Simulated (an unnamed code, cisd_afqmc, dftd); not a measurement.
System: N2O, charge 0, singlet. N2O (SMILES N#[N+][O-]).
B3LYP-D3(BJ)/def2-TZVP minimum from the unnamed code:
```xyz
3

N      0.0000     0.0000    -1.1943
N      0.0000     0.0000    -0.0734
O      0.0000     0.0000     1.1093
```
Charge 0, spin multiplicity 1.

Wanted: enthalpy of formation at 298 K (by atomisation, with harmonic B3LYP-D3(BJ) thermal terms and the atoms' measured values of the G2/97 table; no spin-orbit terms), in kJ/mol. Open shells are spin-unrestricted; no spin-orbit coupling. Correlated methods leave the cores frozen. Rows without X2C or -DK are non-relativistic. AFQMC is phaseless with a CISD trial state; ± is one standard error, without the phaseless bias. Outlying blocks are dropped, and bars are widened where a walk drifts. Over all cases where full CI ran beside it in this data, AFQMC minus full CI had a median of +0.1 mEh and passed +0.4 mEh in a tenth of the cases. CBS(X,Y): correlation extrapolated as X^-3, Hartree-Fock from the larger set (Q,5: extrapolated as (X+1)exp(-9√X)). A bracket is a step between two methods taken in the basis named. The functionals are non-relativistic, so their misses hold any scalar relativity. Double hybrids freeze cores in their MP2 part. 'core' is core correlation in cc-pwCVTZ, 'X2C' scalar relativity in cc-pVTZ-DK, both at CCSD(T).

Measured: 19.7 kcal/mol, 82.6 kJ/mol (Active Thermochemical Tables 1.112 (ions: stationary electron), as tabulated in the package chemicals); atomic spin-orbit terms, which the calculations lack, would raise the computed values.

```json
[
 {"level": "HF/cc-pVQZ", "program": "unnamed code", "enthalpy of formation at 298 K (kJ/mol)": "847.5", "error against that value": "764.9"},
 {"level": "PBE-D3(BJ)/def2-TZVPD", "program": "unnamed code + dftd3", "enthalpy of formation at 298 K (kJ/mol)": "-87.1", "error against that value": "-169.7"},
 {"level": "PBE/def2-TZVPD", "program": "unnamed code", "enthalpy of formation at 298 K (kJ/mol)": "-84.4", "error against that value": "-167.0"},
 {"level": "r2SCAN-D3(BJ)/def2-TZVPD", "program": "unnamed code + dftd3", "enthalpy of formation at 298 K (kJ/mol)": "62.7", "error against that value": "-19.9"},
 {"level": "B3LYP-D3(BJ)/def2-TZVPD", "program": "unnamed code + dftd3", "enthalpy of formation at 298 K (kJ/mol)": "55.8", "error against that value": "-26.8"},
 {"level": "wB97M-V/def2-TZVPD", "program": "unnamed code", "enthalpy of formation at 298 K (kJ/mol)": "76.7", "error against that value": "-5.9"},
 {"level": "B2GP-PLYP-D4/def2-TZVPD", "program": "unnamed code + dftd4", "enthalpy of formation at 298 K (kJ/mol)": "89.9", "error against that value": "7.3"},
 {"level": "B2GP-PLYP/def2-TZVPD", "program": "unnamed code", "enthalpy of formation at 298 K (kJ/mol)": "90.9", "error against that value": "8.3"},
 {"level": "MP2/cc-pV5Z", "program": "unnamed code", "enthalpy of formation at 298 K (kJ/mol)": "-5.7", "error against that value": "-88.3"},
 {"level": "CCSD/CBS(cc-pVTZ,cc-pVQZ)", "program": "unnamed code", "enthalpy of formation at 298 K (kJ/mol)": "168.8", "error against that value": "86.2"},
 {"level": "CCSD(T)/cc-pV5Z", "program": "unnamed code", "enthalpy of formation at 298 K (kJ/mol)": "103.4", "error against that value": "20.8"},
 {"level": "AFQMC/CISD/cc-pVDZ", "program": "cisd_afqmc", "enthalpy of formation at 298 K (kJ/mol)": "250.2 ± 1.1", "error against that value": "167.6"},
 {"level": "AFQMC/CISD/cc-pVTZ", "program": "cisd_afqmc", "enthalpy of formation at 298 K (kJ/mol)": "152.4 ± 1.2", "error against that value": "69.8"},
 {"level": "CCSD(T)/CBS(cc-pVQZ,cc-pV5Z) + [AFQMC/CISD - CCSD(T)]/cc-pVTZ + core + X2C", "program": "unnamed code + cisd_afqmc", "enthalpy of formation at 298 K (kJ/mol)": "83.7 ± 1.2", "error against that value": "1.1"},
 {"level": "CCSD(T)/CBS(cc-pVQZ,cc-pV5Z) + [CCSDT(Q) - CCSD(T)]/cc-pVTZ + core + X2C", "program": "unnamed code", "enthalpy of formation at 298 K (kJ/mol)": "82.2", "error against that value": "-0.4"}
]
```
